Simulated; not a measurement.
# S4: geometry at several levels

Aim: geometry at several levels, for S4, with the cost of each level.

Computed with an electronic-structure code (the levels named in each step, unless a step's input says otherwise).

**1. Starting point**

Bond lengths: S1–S2 1.917 Å, S2–S3 2.130 Å, S3–S4 1.917 Å. Angles: S1–S2–S3 110.3°, S2–S3–S4 110.3°.

Coordinates:

```xyz
4

S    -2.4800   -0.1612    0.2191
S    -0.8165    0.2954   -0.6162
S     0.8166   -0.2960    0.6159
S     2.4799    0.1618   -0.2188
```

**2. A rough first relaxation, PBE-D4/def2-SVP**

This run stands in another session on the same molecule. It ended at:

```xyz
4

S    -2.5376   -0.1629    0.2194
S    -0.8483    0.3006   -0.6270
S     0.8483   -0.3007    0.6270
S     2.5376    0.1630   -0.2194
```

**3. Relaxation, r2SCAN-D4/def2-TZVPP**

Input file input.yaml:

```yaml
crystal:
  periodic: [false, false, false]
  atoms:
    - { symbol: S, position_ang: [-2.53755954, -0.1628975, 0.21944906] }
    - { symbol: S, position_ang: [-0.84826831, 0.30060384, -0.62698138] }
    - { symbol: S, position_ang: [0.8482675, -0.30066699, 0.62695413] }
    - { symbol: S, position_ang: [2.53756035, 0.16296064, -0.21941182] }
basis:
  gaussian: { orbitals: def2-TZVPP }
hamiltonian:
  xc: r2scan
  dispersion: d4
relax:
  f_tol: 0.002
  max_steps: 150
```

Command:

```console
$ dft run input.yaml --threads 4 --pin off --max-ram 10240MiB --backend cpu --events-out ev --progress --plain --runs-dir out
```

What it wrote, shortened:

```text
Warning: RAYON_NUM_THREADS=4 ignored (pool sized by the plan → 4); use --threads N
[...]
Functional definition: r2SCAN
[...]
1136 factors; their error is unknown
[...]
mean field -43339.79907801 eV, -1592.7082393458 hartree, gradient 3.5e-5 eV, S^2 0.000000; 3 other end points of the search recorded, 0 dependent functions left out
[...]
reference -43339.79908690 eV, -1592.7082396726 hartree; 32, 32 occupied and 136, 136 virtual orbitals, 1136 factors
relax step   1: F+E_penalty+E_count = -43339.83800254 eV  Δ(F+E_penalty+E_count) = +0.000e0 eV  max|allowed force component| = 8.709e-1 eV/Å  Δτ_max = 0.0000 Å  (130 SCF iters, accepted)
[...]
relax step   4: F+E_penalty+E_count = -43339.91780871 eV  Δ(F+E_penalty+E_count) = -5.387e-3 eV  max|allowed force component| = 8.803e-2 eV/Å  Δτ_max = 0.0157 Å  (73 SCF iters, accepted)
[...]
relax step   5: F+E_penalty+E_count = -43339.91814977 eV  Δ(F+E_penalty+E_count) = -3.411e-4 eV  max|allowed force component| = 1.361e-3 eV/Å  Δτ_max = 0.0025 Å  (77 SCF iters, accepted)
1136 factors; their error is unknown
[...]
mean field -43339.87868618 eV, -1592.7111648924 hartree, gradient 5.0e-6 eV, S^2 0.000000; 5 other end points of the search recorded, 0 dependent functions left out
[...]
reference -43339.87869498 eV, -1592.7111652156 hartree; 32, 32 occupied and 136, 136 virtual orbitals, 1136 factors
Total energy: -43339.91815856 eV, -1592.7126154755 hartree
Atom 0 at    -2.474672    -0.161082     0.218324 Å, force     0.000608    -0.000182     0.000375 eV/Å
Atom 1 at    -0.798367     0.288707    -0.601444 Å, force     0.001361     0.000188    -0.000307 eV/Å
Atom 2 at     0.798365    -0.288713     0.601445 Å, force    -0.001361    -0.000181     0.000311 eV/Å
Atom 3 at     2.474674     0.161088    -0.218315 Å, force    -0.000608     0.000175    -0.000379 eV/Å
Dipole moment:     0.000000    -0.000001    -0.000000 e Å
```

Run time: 33 s. Hardware: 4 threads of Intel Xeon at 2.70GHz, shared host; peak memory 0.39 GiB.

The steps of the relaxation:

```csv
step,energy from step 1 (eV),largest force component (eV/Å)
1,0.0000,0.8709
2,-0.0621,0.4603
3,-0.0744,0.2873
4,-0.0798,0.0880
5,-0.0801,0.0014
```

Step 1 is the start.

Before: Bond lengths: S1–S2 1.946 Å, S2–S3 2.194 Å, S3–S4 1.946 Å. Angles: S1–S2–S3 110.9°, S2–S3–S4 110.9°.

After: Bond lengths: S1–S2 1.919 Å, S2–S3 2.081 Å, S3–S4 1.919 Å. Angles: S1–S2–S3 111.0°, S2–S3–S4 111.0°.

**4. Relaxation, B3LYP-D4/def2-TZVPP**

Edit input.yaml of step 3 so:

```diff
@@ -10,3 +10,3 @@
 hamiltonian:
-  xc: r2scan
+  xc: { name: B3LYP }
   dispersion: d4
```

Command:

```console
$ dft run input.yaml --threads 4 --pin off --max-ram 10240MiB --backend cpu --events-out ev --progress --plain --runs-dir out
```

What it wrote, shortened:

```text
Warning: RAYON_NUM_THREADS=4 ignored (pool sized by the plan → 4); use --threads N
[...]
Functional definition: B3LYP
[...]
1184 factors; their error is unknown
[...]
mean field -43344.09447032 eV, -1592.8660921020 hartree, gradient 5.6e-5 eV, S^2 0.000000; 0 other end points of the search recorded, 0 dependent functions left out
[...]
reference -43344.09469455 eV, -1592.8661003420 hartree; 32, 32 occupied and 136, 136 virtual orbitals, 1184 factors
relax step   1: F+E_penalty+E_count = -43344.38906095 eV  Δ(F+E_penalty+E_count) = +0.000e0 eV  max|allowed force component| = 8.256e-1 eV/Å  Δτ_max = 0.0000 Å  (32 SCF iters, accepted)
[...]
relax step   5: F+E_penalty+E_count = -43344.47316373 eV  Δ(F+E_penalty+E_count) = -9.732e-5 eV  max|allowed force component| = 8.169e-3 eV/Å  Δτ_max = 0.0032 Å  (28 SCF iters, accepted)
[...]
relax step   6: F+E_penalty+E_count = -43344.47316850 eV  Δ(F+E_penalty+E_count) = -4.776e-6 eV  max|allowed force component| = 1.862e-4 eV/Å  Δτ_max = 0.0005 Å  (23 SCF iters, accepted)
1184 factors; their error is unknown
[...]
mean field -43344.17056333 eV, -1592.8688884685 hartree, gradient 2.7e-5 eV, S^2 0.000000; 1 other end points of the search recorded, 0 dependent functions left out
[...]
reference -43344.17078623 eV, -1592.8688966597 hartree; 32, 32 occupied and 136, 136 virtual orbitals, 1184 factors
Total energy: -43344.47339140 eV, -1592.8800171946 hartree
Atom 0 at    -2.475983    -0.162292     0.220657 Å, force    -0.000186    -0.000038     0.000060 eV/Å
Atom 1 at    -0.790141     0.288982    -0.601656 Å, force     0.000142     0.000023    -0.000032 eV/Å
Atom 2 at     0.790139    -0.288988     0.601658 Å, force    -0.000142    -0.000017     0.000035 eV/Å
Atom 3 at     2.475985     0.162298    -0.220648 Å, force     0.000186     0.000032    -0.000063 eV/Å
Dipole moment:     0.000000    -0.000001    -0.000001 e Å
```

It took 17 s on 4 threads of Intel Xeon at 2.70GHz, shared host; peak memory 0.47 GiB.

Relaxation path:

| step | E - E(step 1) (eV) | largest force component (eV/Å) |
| --- | --- | --- |
| 1 | 0.0000 | 0.8256 |
| 2 | -0.0607 | 0.5219 |
| 3 | -0.0802 | 0.2442 |
| 4 | -0.0840 | 0.0445 |
| 5 | -0.0841 | 0.0082 |
| 6 | -0.0841 | 0.0002 |

Step 1 is the start.

Before: Bond lengths: S1–S2 1.946 Å, S2–S3 2.194 Å, S3–S4 1.946 Å. Angles: S1–S2–S3 110.9°, S2–S3–S4 110.9°.

After: Bond lengths: S1–S2 1.929 Å, S2–S3 2.069 Å, S3–S4 1.929 Å. Angles: S1–S2–S3 110.7°, S2–S3–S4 110.7°.

**5. Geometries side by side**

| level | S1–S2 (Å) | S2–S3 (Å) | S3–S4 (Å) | rotational constants (MHz) | dipole (D) | CPU time |
| --- | --- | --- | --- | --- | --- | --- |
| r2SCAN-D4/def2-TZVPP | 1.9195 | 2.0808 | 1.9195 | 15383, 1168.1, 1085.6 | 0.00 | 2 min |
| B3LYP-D4/def2-TZVPP | 1.9292 | 2.0686 | 1.9292 | 15344, 1169.1, 1086.3 | 0.00 | 59 s |

Constants are for the commonest isotopes at the equilibrium geometry; times are CPU times of the relaxations.

**6. Summary of results**

```
                    quantity    value
S1–S2 at B3LYP-D4/def2-TZVPP  1.929 Å
S2–S3 at B3LYP-D4/def2-TZVPP  2.069 Å
S3–S4 at B3LYP-D4/def2-TZVPP  1.929 Å
```

**Reading.** The S1–S2 distance spreads over 0.010 Å, from r2SCAN-D4/def2-TZVPP (shortest) to B3LYP-D4/def2-TZVPP.
